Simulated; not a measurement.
in.yaml

```yaml
crystal:
  periodic: [false, false, false]
  atoms:
    - {symbol: B, position_ang: [0.000000, 0.000000, 2.822039]}
    - {symbol: Al, position_ang: [0.000000, 0.000000, -1.234961]}
    - {symbol: H, position_ang: [0.000000, 1.012208, 3.464853]}
    - {symbol: H, position_ang: [0.000000, -1.012208, 3.464853]}
    - {symbol: H, position_ang: [0.000000, 1.356810, -2.069879]}
    - {symbol: H, position_ang: [0.000000, -1.356810, -2.069879]}
basis:
  gaussian: {orbitals: cc-pVDZ}
magnetization: {spin_polarized: true, initial_magnetization: 0}
correlation: {method: ccsdt_q, electrons: outside_noble_gas}
```

```sh
$ dft run in.yaml --threads 2 --pin off --events-out ev --progress --plain --max-ram 24576MiB --backend cuda --devices 0, --max-vram 18GiB
```

(1) Roughly how long does this take on 2 threads of AMD EPYC 7R13 with a shared H100 80 GB, shared host, and how much host memory?

```
961 factors; integrals over basis functions are off by at most 1.6e-7 eV
mean field evaluation 1: about -7311.0049 eV, gradient 8.8e0 eV
mean field evaluation 2: about -7311.0272 eV, gradient 8.9e0 eV
mean field evaluation 4: about -7312.2484 eV, gradient 1.4e0 eV
mean field evaluation 8: about -7312.2828 eV, gradient 1.2e-3 eV
mean field evaluation 16: about -7313.8214 eV, gradient 7.9e-4 eV
mean field evaluation 32: about -7313.8214 eV, gradient 2.4e-6 eV
mean field evaluation 64: about -7312.4066 eV, gradient 7.5e0 eV
mean field evaluation 96: about -7312.1799 eV, gradient 1.1e0 eV
mean field evaluation 128: about -7313.6087 eV, gradient 2.9e0 eV
mean field evaluation 160: about -7313.8214 eV, gradient 7.0e-4 eV
...
cycle  22  -4.72099267 eV  change    1.5e-6 eV  update   5.9e-6
cycle  23  -4.72099397 eV  change   -1.3e-6 eV  update   3.1e-6
cycle  24  -4.72099615 eV  change   -2.2e-6 eV  update   7.0e-6
cycle  25  -4.72099780 eV  change   -1.6e-6 eV  update   2.8e-6
cycle  26  -4.72099998 eV  change   -2.2e-6 eV  update   2.3e-6
cycle  27  -4.72100101 eV  change   -1.0e-6 eV  update   8.8e-7
cycle  28  -4.72100183 eV  change   -8.2e-7 eV  update   4.1e-7
cycle  29  -4.72100251 eV  change   -6.8e-7 eV  update   4.6e-7
cycle  30  -4.72100313 eV  change   -6.2e-7 eV  update   2.4e-7
cycle  31  -4.72100338 eV  change   -2.5e-7 eV  update   9.4e-8
perturbative correction -0.02541677 eV, -0.0009340490 hartree
WARN: these amplitudes may be one of several solutions (largest doubles amplitude 0.60, level shift 0.00 eV)
Total energy: -7318.56784577 eV, -268.9524076288 hartree
```

## Answers

(1) 11 s wall and 0.83 GiB.
